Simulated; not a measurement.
# How the band gap of rock-salt HfC moves with the method

No measured value is used here.

```tsv
level (code)	value (eV)	cell (Å³/atom)
LDA	0.00	12.49
BLYP	0.00	12.49
PBE	0.00	12.49
PBE+SOC	0.00	12.49
r²SCAN+SOC	0.00	12.49
r²SCANh	0.00	12.49
Hartree–Fock	(withheld)	13.45
```

Question: Fill in the missing entries.

Answer: 
- Hartree–Fock, value (eV): 1.84

Computed values are for a static lattice. Spin–orbit coupling is included only where a level's name says +SOC; with heavier elements it mostly lowers gaps and can invert bands. A gap of zero means that the bands touch or overlap; how far they overlap is not shown.  Values are at a published cell, the same for all levels but two: r²SCANh at the level's own equilibrium cell; Hartree–Fock at the level's own equilibrium cell. Cutoffs and k meshes differ between the levels. The program's density-functional and Hartree–Fock values are scalar-relativistic unless marked +SOC, with PAW data made under PBE.
